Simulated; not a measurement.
## Structure relaxation of NiF3

Computed with an electronic-structure code, DFT PBE, scalar-relativistic, plane waves, PAW. Cutoff 420 eV, Γ-centred k mesh, Gaussian smearing, collinear spin, first started from parallel moments.

NiF3 was placed on the A15 structure type (Pm-3n, No. 223), with Ni in place of Si, F in place of Cr, at a guessed volume.

```yaml
crystal:
  lattice:
    - [4.41694, 0.00000, 0.00000]
    - [0.00000, 4.41694, 0.00000]
    - [0.00000, 0.00000, 4.41694]
  atoms:
    - { symbol: Ni, position: [0.00000, 0.00000, 0.00000] }
    - { symbol: Ni, position: [0.50000, 0.50000, 0.50000] }
    - { symbol: F, position: [0.00000, 0.50000, 0.25000] }
    - { symbol: F, position: [0.00000, 0.50000, 0.75000] }
    - { symbol: F, position: [0.25000, 0.00000, 0.50000] }
    - { symbol: F, position: [0.75000, 0.00000, 0.50000] }
    - { symbol: F, position: [0.50000, 0.75000, 0.00000] }
    - { symbol: F, position: [0.50000, 0.25000, 0.00000] }
```

Steps on the 4×4×4 mesh (8 atoms). 7 of 7 steps are shown, and the free energy counts from the last. Trial steps that were taken back and renewals of the plane-wave basis can be among the rows.

| step | ΔF (meV/atom) | V (Å³/atom) | P (GPa) |
| --- | --- | --- | --- |
| 1 | 38.2 | 10.77 | -9.25 |
| 2 | 0.8 | 9.95 | -2.87 |
| 3 | -3.8 | 9.62 | 0.59 |
| 4 | -3.5 | 9.67 | -0.03 |
| 5 | 0.0 | 9.67 | -0.83 |
| 6 | -0.6 | 9.60 | 0.04 |
| 7 | 0.0 | 9.60 | -0.03 |

A final relaxation ran on a 10×10×10 mesh. The relaxed crystal, Pm-3n (No. 223):

Space group Pm-3n (No. 223). a = 4.253 Å, b = 4.253 Å, c = 4.253 Å, α = 90.00°, β = 90.00°, γ = 90.00°
```csv
atom,site,symmetry,x,y,z
Ni,2a,m-3.,0.0000,0.0000,0.0000
F,6c,-4m.2,0.0000,0.5000,0.2500
```

```yaml
Volume_per_atom: 9.61 Å³
Density: 5.00 g/cm³
Energy_over_the_elements: -0.66 eV/atom
Gap_on_the_10×10×10_mesh: 0 eV (a metal)
Net_moment_per_atom: 0.75 μB
Largest_site_moment: 1.83 μB
```

The zero of energy is the elements' standard structures at the same level (F₂ as a molecule); no fitted shifts are applied.

The final run used a 10×10×10 mesh on its 8-atom cell and 0.10 eV smearing. The k mesh leaves about 4 meV/atom of noise in metals.

A structure relaxed within its symmetry needn't be a true minimum.

Cost: 3 runs of about 3.5 core-minutes in all, on Arm Neoverse V1 (shared hosts).